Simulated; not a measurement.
**Molecular dynamics of FH5Si2**

The input (input.yaml):

```yaml
crystal:
  periodic: [false, false, false]
  atoms:
    - { symbol: Si, position_ang: [0.021078, 0.064148, 0.010214] }
    - { symbol: F, position_ang: [0.594479, -0.21682, 1.530401] }
    - { symbol: H, position_ang: [1.18344, 0.415411, -0.874511] }
    - { symbol: H, position_ang: [-0.919136, 1.234681, 0.070591] }
    - { symbol: Si, position_ang: [-1.084781, -1.876444, -0.759162] }
    - { symbol: H, position_ang: [-2.230771, -2.218554, 0.148218] }
    - { symbol: H, position_ang: [-1.615594, -1.616139, -2.141968] }
    - { symbol: H, position_ang: [-0.131214, -3.034782, -0.810484] }
basis:
  gaussian: { orbitals: def2-SVP }
hamiltonian:
  xc: blyp
  dispersion: d4
md:
  timestep: 1.0
  n_steps: 150
  ensemble: nve
  temperature: 200.0
  initial_velocities: maxwell_boltzmann
  seed: 739274
```

Launched with:

```bash
$ dft run input.yaml --threads 1 --pin off --max-ram 2048MiB --backend cpu --events-out ev --progress --plain --runs-dir out
```

It starts from a relaxed structure.

Output, in part (step lines, the closing report, with atoms numbered from 0):

```
md step     0: t =     0.00 fs  T =   200.0 K  F+E_penalty+E_count = -18546.90591579 eV  E_kin = 0.155112 eV  conserved = -18546.75080379 eV  (23 SCF iters)
[... lines left out ...]
Total energy: -18546.83894992 eV, -681.5837599107 hartree
Atom 0 at     0.027725     0.023560     0.034661 Å, force    -0.694182     0.628554    -0.595283 eV/Å
Atom 1 at     0.621716    -0.154710     1.539047 Å, force     0.239937    -0.160530     0.543448 eV/Å
Atom 2 at     1.108388     0.508115    -0.873778 Å, force     0.254066    -0.183844    -0.079297 eV/Å
Atom 3 at    -0.973338     1.168452     0.035603 Å, force     0.085207    -0.226654     0.137825 eV/Å
Atom 4 at    -1.101946    -1.882440    -0.779667 Å, force    -0.084036    -0.209096     0.284012 eV/Å
Atom 5 at    -2.358389    -2.182314     0.048070 Å, force     0.522163    -0.002752    -0.237337 eV/Å
Atom 6 at    -1.531792    -1.519466    -2.156924 Å, force    -0.135809     0.124918    -0.243212 eV/Å
Atom 7 at    -0.178431    -3.066860    -0.933924 Å, force    -0.187347     0.029404     0.189844 eV/Å
Dipole moment:    -0.080748    -0.061257    -0.195070 e Å
```

The steps, from the saved trajectory:

```csv
time (fs),T (K),potential energy less start (eV),conserved less start (meV/atom)
0,200,0.000,0.00
5,70,0.104,0.38
10,94,0.084,0.17
15,158,0.033,0.02
20,67,0.106,0.39
25,110,0.070,0.08
30,107,0.073,0.12
35,75,0.100,0.37
40,147,0.042,0.05
45,67,0.105,0.28
50,77,0.099,0.35
55,157,0.034,0.09
60,51,0.119,0.38
65,59,0.112,0.31
70,125,0.060,0.15
75,57,0.114,0.42
80,81,0.094,0.25
85,113,0.069,0.22
90,96,0.083,0.39
95,119,0.064,0.18
100,82,0.094,0.28
105,105,0.076,0.31
110,149,0.040,0.11
115,56,0.114,0.33
120,100,0.079,0.20
125,151,0.038,0.08
130,64,0.108,0.33
135,109,0.072,0.14
140,148,0.041,0.11
145,95,0.084,0.31
150,114,0.067,0.10
```

The run went to its last step. The conserved energy stayed within 0.49 meV per atom of its start (net change 0.1 meV per atom), so the integration is sound. Over the second half the temperature averaged 0.52 of the 200 K drawn at the start: a run that starts near a minimum puts about half its kinetic energy into the potential. A run of 0.15 ps of so small a system gives no equilibrium averages.

The same pairs are bonded in the first frame and the last. Pairs count as bonded within 1.25 times the sum of covalent radii (0.12 Å more for H–H).

Last frame:

```xyz
8
Properties=species:S:1:pos:R:3
Si 0.028 0.024 0.035
F 0.622 -0.155 1.539
H 1.108 0.508 -0.874
H -0.973 1.169 0.036
Si -1.102 -1.882 -0.780
H -2.358 -2.182 0.048
H -1.532 -1.520 -2.157
H -0.178 -3.067 -0.934
```

The run took 4.8 min on 1 thread of Arm Neoverse V1, with other jobs on the host, peak memory 0.12 GiB.
